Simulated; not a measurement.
Job for the program: R-wB97X-V/def2-TZVPPD on C2H6O (SMILES COC). Files ending in .json are basis or fitting sets from the Basis Set Exchange.

Input:
```yaml
crystal:
  periodic: [false, false, false]
  atoms:
    - {symbol: C, position_ang: [-0.47449560, 1.37139666, 4.35976629]}
    - {symbol: O, position_ang: [-0.75177258, 0.04871951, 3.94407773]}
    - {symbol: C, position_ang: [0.10617014, -0.90125267, 4.54460215]}
    - {symbol: H, position_ang: [0.54919856, 1.66521898, 4.09663056]}
    - {symbol: H, position_ang: [-0.60414572, 1.48006353, 5.44331335]}
    - {symbol: H, position_ang: [-1.17693377, 2.02691656, 3.84799567]}
    - {symbol: H, position_ang: [1.15547940, -0.70743449, 4.28981490]}
    - {symbol: H, position_ang: [-0.17820182, -1.88133170, 4.16563383]}
    - {symbol: H, position_ang: [0.00191995, -0.89289953, 5.63627442]}
basis:
  gaussian:
    orbitals: def2-TZVPPD.json
hamiltonian:
  xc: {name: wB97X-V}
scf: {lower_state_search: off}
```

Output:

```
WARN dft: RAYON_NUM_THREADS=1 ignored (pool sized by the plan → 1); use --threads N
Functional definition: wB97X-V
these checks for a lower state are left out or cut short: stability, starts, cluster_reference, orbital_swaps, neighbouring_geometries, increment
integrals: 0.12 GiB planned
886 factors; their error is unknown
integrals: 0.15 GiB planned
302 factors; integrals over basis functions are off by at most 2.8e-5 eV
mean field: 1.26 GiB planned
mean field evaluation 1: about -4216.2225 eV, gradient 3.6e1 eV
mean field evaluation 2: about -4217.0480 eV, gradient 3.2e1 eV
mean field evaluation 4: about -4218.8202 eV, gradient 1.4e0 eV
mean field evaluation 8: about -4218.8102 eV, gradient 6.1e-1 eV
mean field evaluation 16: about -4218.8106 eV, gradient 1.1e-5 eV
mean field -4218.81060199 eV, -155.0384300105 hartree, gradient 5.4e-6 eV, S^2 0.000000; 0 other end points of the search recorded, 0 dependent functions left out
reference -4218.81060002 eV, -155.0384299381 hartree; 13, 13 occupied and 203, 203 virtual orbitals, 886 factors
Total energy: -4218.81060002 eV, -155.0384299381 hartree
Checks for a lower state left out: stability, starts, cluster_reference, orbital_swaps, neighbouring_geometries, increment
```

Self-consistency was reached.

Cost: about 7 core-seconds (a rough figure).
